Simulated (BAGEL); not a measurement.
# doublet [C2H4N2S2]+: levels of theory compared

We compute a comparison of 3 runs (ROHF/6-31G*, ROHF/cc-pVDZ, UHF/cc-pVDZ) of doublet [C2H4N2S2]+. 

The calculation is run with BAGEL 1.2.2.

1 further run of the same task is left out (it didn't finish).

## (1) The structure to begin with

[C2H4N2S2]+ has 10 atoms, charge +1, and is taken as a doublet. As SMILES of the parent species, `NC(=S)C(N)=S`. The coordinates come from a PBE0-D4/def2-TZVP relaxation. This is one conformer, not always the lowest. That shape belongs to the parent species and isn't relaxed for this state.

Bond lengths: N1–C2 1.321 Å, C2–S3 1.650 Å, C2–C4 1.525 Å, C4–N5 1.321 Å, C4–S6 1.650 Å, N1–H7 1.005 Å, N1–H8 1.016 Å, N5–H9 1.005 Å, N5–H10 1.016 Å. Some angles: N1–C2–S3 124.8°, N1–C2–C4 113.2°, S3–C2–C4 121.9°, C2–C4–N5 113.2°, C2–C4–S6 121.9°, N5–C4–S6 124.9°, C2–N1–H7 120.0°, C2–N1–H8 117.5°, C4–N5–H9 120.0°, C4–N5–H10 117.5°.

## (2) The energy at ROHF/6-31G(d) (density fitting with cc-pvqz-jkfit, spherical functions) (run 1)

File input.json:

```json
{ "bagel": [

{
  "title": "molecule",
  "basis": "6-31gs.json",
  "df_basis": "cc-pvqz-jkfit",
  "angstrom": true,
  "geometry": [
    { "atom": "N", "xyz": [      -0.347910,      -1.722200,      -0.181910 ] },
    { "atom": "C", "xyz": [       0.400040,      -0.634870,      -0.136620 ] },
    { "atom": "S", "xyz": [       2.036290,      -0.606420,      -0.348500 ] },
    { "atom": "C", "xyz": [      -0.400050,       0.634870,       0.136590 ] },
    { "atom": "N", "xyz": [       0.347930,       1.722180,       0.182050 ] },
    { "atom": "S", "xyz": [      -2.036330,       0.606450,       0.348210 ] },
    { "atom": "H", "xyz": [       0.075460,      -2.616530,      -0.356020 ] },
    { "atom": "H", "xyz": [      -1.347380,      -1.611350,      -0.035640 ] },
    { "atom": "H", "xyz": [      -0.075460,       2.616520,       0.356070 ] },
    { "atom": "H", "xyz": [       1.347390,       1.611330,       0.035790 ] }
  ]
},

{
  "title": "rohf",
  "charge": 1,
  "nopen": 1
},

{
  "title": "print",
  "file": "orbitals.molden",
  "orbitals": true
}

]}
```

The basis set 6-31G* is read from a file made from the Basis Set Exchange's data (not shown).

The run is started by

```console
$ BAGEL_NUM_THREADS=1 BAGEL input.json > input.out
```

What it wrote:

```text
* using 1 threads per process

  ===============================================================
  ===============================================================

  *** Geometry ***

  { "atom" : "N", "xyz" : [     -0.657455,     -3.254486,     -0.343760 ] },
  { "atom" : "C", "xyz" : [      0.755966,     -1.199730,     -0.258174 ] },
  { "atom" : "S", "xyz" : [      3.848030,     -1.145968,     -0.658570 ] },
  { "atom" : "C", "xyz" : [     -0.755985,      1.199730,      0.258118 ] },
  { "atom" : "N", "xyz" : [      0.657492,      3.254449,      0.344025 ] },
  { "atom" : "S", "xyz" : [     -3.848106,      1.146024,      0.658022 ] },
  { "atom" : "H", "xyz" : [      0.142599,     -4.944525,     -0.672780 ] },
  { "atom" : "H", "xyz" : [     -2.546179,     -3.045010,     -0.067350 ] },
  { "atom" : "H", "xyz" : [     -0.142599,      4.944506,      0.672875 ] },
  { "atom" : "H", "xyz" : [      2.546198,      3.044972,      0.067633 ] },

  Number of auxiliary basis functions:      924

  Since a DF basis is specified, we compute 2- and 3-index integrals:
    o Being stored without compression. Storage requirement is 0.074 GB

  Number of basis functions:      100
  Number of electrons      :       62

    * METHOD: MOLECULE                             1.19

  *** Open-shell HF ***

  === Nuclear Repulsion ===
   339.8026636904

      * DIIS with orbital gradients will be used.

  === ROHF iteration (6-31gs.json) ===
      0       -981.45968482          0.03100855           0.60
      1       -981.59836380          0.02015378           0.60
      2       -981.63657327          0.01315237           0.60
      3       -981.66427511          0.00112576           0.59
      4       -981.66472290          0.00062435           0.59
      5       -981.66489641          0.00017331           0.59
[... 17 lines of this table left out ...]
     23       -981.66492283          0.00000001           0.55
     24       -981.66492284          0.00000001           0.56
    * SCF iteration converged.

    * S^2 (ROHF) is 0.7500

    * Permanent dipole moment:
           (    0.000046,     0.000001,    -0.000098) a.u.

    * METHOD: ROHF                                15.11

    * METHOD: PRINT                                0.03

  ===============================================================
```

Run time: 17 s. Hardware: 1 thread of Arm Neoverse V1, shared host; peak memory 0.26 GiB.

## (3) The energy at ROHF/cc-pVDZ (density fitting with cc-pvqz-jkfit) (run 2)

File input.json:

```json
{ "bagel" : [

{
  "title" : "molecule",
  "basis" : "cc-pvdz.json",
  "df_basis" : "cc-pvqz-jkfit",
  "angstrom" : "true",
  "geometry" : [
    { "atom" : "N", "xyz" : [      -0.347910,      -1.722200,      -0.181910 ] },
    { "atom" : "C", "xyz" : [       0.400040,      -0.634870,      -0.136620 ] },
    { "atom" : "S", "xyz" : [       2.036290,      -0.606420,      -0.348500 ] },
    { "atom" : "C", "xyz" : [      -0.400050,       0.634870,       0.136590 ] },
    { "atom" : "N", "xyz" : [       0.347930,       1.722180,       0.182050 ] },
    { "atom" : "S", "xyz" : [      -2.036330,       0.606450,       0.348210 ] },
    { "atom" : "H", "xyz" : [       0.075460,      -2.616530,      -0.356020 ] },
    { "atom" : "H", "xyz" : [      -1.347380,      -1.611350,      -0.035640 ] },
    { "atom" : "H", "xyz" : [      -0.075460,       2.616520,       0.356070 ] },
    { "atom" : "H", "xyz" : [       1.347390,       1.611330,       0.035790 ] }
  ]
},

{ "title" : "rohf", "charge" : 1, "nopen" : 1 },

{ "title" : "print", "file" : "orbitals.molden", "orbitals" : "true" }

]}
```

The basis set cc-pVDZ is read from a file made from the Basis Set Exchange's data (not shown).

The run is started by

```console
$ BAGEL_NUM_THREADS=1 BAGEL input.json > input.out
```

What it wrote:

```text
* using 1 threads per process

  ===============================================================
  ===============================================================

  *** Geometry ***

  { "atom" : "N", "xyz" : [     -0.657455,     -3.254486,     -0.343760 ] },
  { "atom" : "C", "xyz" : [      0.755966,     -1.199730,     -0.258174 ] },
  { "atom" : "S", "xyz" : [      3.848030,     -1.145968,     -0.658570 ] },
  { "atom" : "C", "xyz" : [     -0.755985,      1.199730,      0.258118 ] },
  { "atom" : "N", "xyz" : [      0.657492,      3.254449,      0.344025 ] },
  { "atom" : "S", "xyz" : [     -3.848106,      1.146024,      0.658022 ] },
  { "atom" : "H", "xyz" : [      0.142599,     -4.944525,     -0.672780 ] },
  { "atom" : "H", "xyz" : [     -2.546179,     -3.045010,     -0.067350 ] },
  { "atom" : "H", "xyz" : [     -0.142599,      4.944506,      0.672875 ] },
  { "atom" : "H", "xyz" : [      2.546198,      3.044972,      0.067633 ] },

  Number of auxiliary basis functions:      924

  Since a DF basis is specified, we compute 2- and 3-index integrals:
    o Being stored without compression. Storage requirement is 0.093 GB

  Number of basis functions:      112
  Number of electrons      :       62

    * METHOD: MOLECULE                             1.19

  *** Open-shell HF ***

  === Nuclear Repulsion ===
   339.8026636904

      * DIIS with orbital gradients will be used.

  === ROHF iteration (cc-pvdz.json) ===
      0       -981.47085373          0.02723072           0.72
      1       -981.64186001          0.02009122           0.70
      2       -981.69562820          0.01199546           0.70
      3       -981.73164589          0.00128955           0.70
      4       -981.73237173          0.00048842           0.70
      5       -981.73252710          0.00017094           0.69
[... 16 lines of this table left out ...]
     22       -981.73255668          0.00000001           0.67
     23       -981.73255668          0.00000001           0.66
    * SCF iteration converged.

    * S^2 (ROHF) is 0.7500

    * Permanent dipole moment:
           (    0.000046,     0.000002,    -0.000105) a.u.

    * METHOD: ROHF                                17.16

    * METHOD: PRINT                                0.03

  ===============================================================
```

It took 19 s on 1 thread of Arm Neoverse V1, shared host; peak memory 0.3 GiB.

## (4) A single-point energy at UHF/cc-pVDZ (density fitting with cc-pvqz-jkfit) (run 3)

File job.json:

```json
{ "bagel" : [

{
  "title" : "molecule",
  "basis" : "cc-pvdz.json",
  "df_basis" : "cc-pvqz-jkfit",
  "angstrom" : true,
  "geometry" : [
    { "atom" : "N", "xyz" : [      -0.347910,      -1.722200,      -0.181910 ] },
    { "atom" : "C", "xyz" : [       0.400040,      -0.634870,      -0.136620 ] },
    { "atom" : "S", "xyz" : [       2.036290,      -0.606420,      -0.348500 ] },
    { "atom" : "C", "xyz" : [      -0.400050,       0.634870,       0.136590 ] },
    { "atom" : "N", "xyz" : [       0.347930,       1.722180,       0.182050 ] },
    { "atom" : "S", "xyz" : [      -2.036330,       0.606450,       0.348210 ] },
    { "atom" : "H", "xyz" : [       0.075460,      -2.616530,      -0.356020 ] },
    { "atom" : "H", "xyz" : [      -1.347380,      -1.611350,      -0.035640 ] },
    { "atom" : "H", "xyz" : [      -0.075460,       2.616520,       0.356070 ] },
    { "atom" : "H", "xyz" : [       1.347390,       1.611330,       0.035790 ] }
  ]
},

{ "title" : "uhf", "charge" : 1, "nopen" : 1 },

{ "title" : "print", "file" : "orbitals.molden", "orbitals" : true }

]}
```

The basis set cc-pVDZ is read from a file made from the Basis Set Exchange's data (not shown).

The run is started by

```console
$ BAGEL_NUM_THREADS=1 BAGEL job.json > job.out
```

What it wrote:

```text
* using 1 threads per process

  ===============================================================
  ===============================================================

  *** Geometry ***

  { "atom" : "N", "xyz" : [     -0.657455,     -3.254486,     -0.343760 ] },
  { "atom" : "C", "xyz" : [      0.755966,     -1.199730,     -0.258174 ] },
  { "atom" : "S", "xyz" : [      3.848030,     -1.145968,     -0.658570 ] },
  { "atom" : "C", "xyz" : [     -0.755985,      1.199730,      0.258118 ] },
  { "atom" : "N", "xyz" : [      0.657492,      3.254449,      0.344025 ] },
  { "atom" : "S", "xyz" : [     -3.848106,      1.146024,      0.658022 ] },
  { "atom" : "H", "xyz" : [      0.142599,     -4.944525,     -0.672780 ] },
  { "atom" : "H", "xyz" : [     -2.546179,     -3.045010,     -0.067350 ] },
  { "atom" : "H", "xyz" : [     -0.142599,      4.944506,      0.672875 ] },
  { "atom" : "H", "xyz" : [      2.546198,      3.044972,      0.067633 ] },

  Number of auxiliary basis functions:      924

  Since a DF basis is specified, we compute 2- and 3-index integrals:
    o Being stored without compression. Storage requirement is 0.093 GB

  Number of basis functions:      112
  Number of electrons      :       62

    * METHOD: MOLECULE                             1.17

  *** Open-shell HF ***

  === Nuclear Repulsion ===
   339.8026636904

      * DIIS with orbital gradients will be used.

  === UHF iteration (cc-pvdz.json) ===
      0       -981.47085373          0.02723072           0.66
      1       -981.64854904          0.02007386           0.64
      2       -981.70312660          0.01199713           0.66
      3       -981.73961359          0.00128451           0.66
      4       -981.74054741          0.00049429           0.65
      5       -981.74069334          0.00016960           0.64
[... 83 lines of this table left out ...]
     89       -981.74097619          0.00000001           0.69
     90       -981.74097619          0.00000001           0.68
    * SCF iteration converged.

    * S^2 (UHF) is 0.8129

    * Permanent dipole moment:
           (    0.000051,    -0.000002,    -0.000100) a.u.

    * METHOD: UHF                                 62.64

    * METHOD: PRINT                                0.03

  ===============================================================
```

Run time: 64 s. Hardware: 1 thread of Arm Neoverse V1, shared host; peak memory 0.3 GiB.

## (5) The series

```csv
run,level,energy (Eh),⟨S²⟩,wall time
1,"ROHF/6-31G* (density fitting with cc-pvqz-jkfit, spherical functions)",-981.664923,0.750,17 s
2,ROHF/cc-pVDZ (density fitting with cc-pvqz-jkfit),-981.732557,0.750,19 s
3,UHF/cc-pVDZ (density fitting with cc-pvqz-jkfit),-981.740976,0.813,64 s
```

## (6) Outcome

| quantity | value |
| --- | --- |
| run 3: total energy | -981.74098 Eh |
| run 3: ⟨S²⟩ | 0.813 |

**Reading.** Over the runs the total energy spans 2.070 eV. All runs together took 99 s, the longest 64 s.
